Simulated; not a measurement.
**A Morse fit to a bond in HGaAl, quartet, and a point to predict**

Starting geometry (PBE0/def2-TZVP stationary point for this spin, which needn't be the lowest; state Σ⁻ or Δ):

```yaml
atoms:
  - { symbol: Al, position_ang: [0.0000, 0.0000, 2.0585] }
  - { symbol: Ga, position_ang: [0.0000, 0.0000, -0.2499] }
  - { symbol: H, position_ang: [0.0000, 0.0000, -1.8086] }
```

Atom H3 moves along the line of the distance Ga2-H3, all else staying in place. Energies are in eV from the starting point at each level.

Basis 6-31G (Cartesian d functions). Correlated methods freeze the noble-gas cores and the filled d shells of p-block atoms. No spin–orbit coupling is included, and no scalar relativity.

Full CI is exact within this basis and frozen core; it isn't the basis-set limit.

```
distance Ga2-H3 (Å)  full CI  B3LYP
              1.221    1.519  1.273
              1.381    0.373  0.266
              1.559    0.000  0.000
              1.673    0.020  0.069
              1.946        ?      ?
              2.121    0.762  0.922
              2.516    1.394  1.546
              2.884    1.631  1.789
              3.387    1.680  1.882
              4.264    1.684  1.914
              5.305    1.689  1.925
```

A Morse curve E(r) = E0 + De (1 − exp(−a (r − re)))² is laid through the three points about the minimum (1.381, 1.559, 1.673 Å), with E0 + De set to the last point:

```
  level  re (Å)  a (1/Å)  E0 (eV)  De (eV)  k = 2 De a² (eV/Å²)
full CI   1.596    1.802   -0.008    1.697                 11.0
  B3LYP   1.556    1.801    0.000    1.925                 12.5
```

Q: Use the full-CI fit to predict the withheld energy at 1.946 Å.

A: exp(−1.802 × (1.946 − 1.596)) = 0.5322; E = -0.008 + 1.697 × (1 − 0.5322)² = 0.363 eV. Full CI in 6-31G gives 0.421 eV, so the Morse form is 0.058 eV too low there (3.4 % of De). At the other points past the fit it misses by up to 0.29 eV (at 2.516 Å), so the curve isn't Morse-like throughout. B3LYP gives 0.551 eV.

Kohn–Sham is unrestricted where that lies lower.

De here is the energy of pulling rigid fragments apart in this basis, without relaxation or zero-point terms. The set has no polarisation functions, so bonds come out too long and too weak, lengths by little and strengths by some 10 % for bonds to hydrogen.

In so small a basis the reference is far from its limit while semilocal and hybrid functionals are nearer theirs, so the functionals' errors here hold much of the reference's basis and frozen-core error, which can add to them or hide them.

Timing: 231 timed runs behind this (inputs of 3 atoms) needed 0.72 s to 2.2 min of wall time each (median 3.5 s), on one thread of Arm Neoverse V2. Of these: PBE/6-31G (11 runs), 1.2 to 3.9 s each; B3LYP/6-31G (11 runs), 1.6 to 4.9 s each; PBE0/6-31G (11 runs), 1.6 to 6 s each. Launch command: `dft run in.yaml --threads 1 --pin off --events-out ev --progress --plain --max-ram 2393MiB`. Each time covers all that its run computed. The hosts were shared, so the times are rough. The program was a development build.
